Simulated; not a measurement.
Input (HSE06/def2-TZVPD):

Input:
```yaml
crystal:
  periodic: [false, false, false]
  atoms:
    - {symbol: C, position_ang: [0.00120855, 0.02708658, 0.35198259]}
    - {symbol: H, position_ang: [0.00587364, -0.08304392, 1.45078206]}
    - {symbol: C, position_ang: [-0.00664579, 1.48103266, 0.03757694]}
    - {symbol: H, position_ang: [-0.93626071, 2.03281437, -0.01005973]}
    - {symbol: H, position_ang: [0.91748488, 2.04131070, -0.01707847]}
    - {symbol: C, position_ang: [1.26857642, -0.66006722, -0.16919792]}
    - {symbol: H, position_ang: [1.30800293, -0.61547010, -1.26008847]}
    - {symbol: H, position_ang: [2.16712783, -0.17716068, 0.21971490]}
    - {symbol: H, position_ang: [1.29371115, -1.71022549, 0.12827181]}
    - {symbol: C, position_ang: [-1.26371755, -0.67167357, -0.15961002]}
    - {symbol: H, position_ang: [-1.31181055, -0.62747758, -1.25016920]}
    - {symbol: H, position_ang: [-1.27697189, -1.72200779, 0.13800506]}
    - {symbol: H, position_ang: [-2.16368700, -0.19701026, 0.23611246]}
basis:
  gaussian:
    orbitals: def2-TZVPD
hamiltonian:
  xc: {name: HSE06}
magnetization: {spin_polarized: true, initial_magnetization: 1}
output: {forces: true}
```

Output:

```
Functional definition: HSE06
integrals: 0.15 GiB planned
1155 factors; their error is unknown
integrals: 0.18 GiB planned
205 factors; integrals over basis functions are off by at most 2.8e-7 eV
mean field: 1.77 GiB planned
mean field evaluation 1: about -4278.4185 eV, gradient 4.8e1 eV
mean field evaluation 2: about -4269.8968 eV, gradient 6.1e1 eV
mean field evaluation 4: about -4289.3053 eV, gradient 3.1e0 eV
mean field evaluation 8: about -4289.3471 eV, gradient 4.5e-2 eV
mean field evaluation 16: about -4289.3133 eV, gradient 1.7e-4 eV
mean field -4289.31327750 eV, -157.6293555473 hartree, gradient 3.4e-5 eV, S^2 0.755010; 0 other end points of the search recorded, 0 dependent functions left out
the calculation of the forces begins
reference -4289.31332817 eV, -157.6293574093 hartree; 17, 16 occupied and 212, 213 virtual orbitals, 1155 factors
Total energy: -4289.31332817 eV, -157.6293574093 hartree
Atom 0 at     0.001209     0.027087     0.351983 Å, force    -0.000228    -0.067568    -0.142138 eV/Å
Atom 1 at     0.005874    -0.083044     1.450782 Å, force     0.000076     0.002702     0.023353 eV/Å
Atom 2 at    -0.006646     1.481033     0.037577 Å, force     0.000855    -0.177699     0.010719 eV/Å
Atom 3 at    -0.936261     2.032814    -0.010060 Å, force    -0.056624     0.028004     0.001057 eV/Å
Atom 4 at     0.917485     2.041311    -0.017078 Å, force     0.056371     0.028522     0.000630 eV/Å
Atom 5 at     1.268576    -0.660067    -0.169198 Å, force    -0.189272     0.106096     0.066615 eV/Å
Atom 6 at     1.308003    -0.615470    -1.260088 Å, force     0.000105     0.002500    -0.039278 eV/Å
Atom 7 at     2.167128    -0.177161     0.219715 Å, force     0.030493     0.020526     0.015364 eV/Å
Atom 8 at     1.293711    -1.710225     0.128272 Å, force    -0.002082    -0.036838     0.011096 eV/Å
Atom 9 at    -1.263718    -0.671674    -0.159610 Å, force     0.188790     0.107829     0.065184 eV/Å
Atom 10 at    -1.311811    -0.627478    -1.250169 Å, force    -0.000426     0.002498    -0.039276 eV/Å
Atom 11 at    -1.276972    -1.722008     0.138005 Å, force     0.002503    -0.036817     0.011079 eV/Å
Atom 12 at    -2.163687    -0.197010     0.236112 Å, force    -0.030563     0.020246     0.015595 eV/Å
Dipole moment:     0.000398    -0.045373     0.050274 e Å
```

It need not be the lowest isomer of its formula.
